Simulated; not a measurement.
## Volume per atom (Å³) in related cells

A. GeO2 (quartz type, P3₁21)
B. GeO2 (rutile, P4₂/mnm)

Plane-wave PAW calculations with the program, its PAW set soft_1. Each column's cells are at rest at that level. The structures are the rest points that the relaxations reached, not proven lowest.

```tsv
system	PBE	r2SCAN (own geometry)
A	14.39	13.58
B	9.75	9.31
```

With PBE the value of A exceeds that of B by 4.64 Å³. With r2SCAN (own geometry) the value of A exceeds that of B by 4.27 Å³.
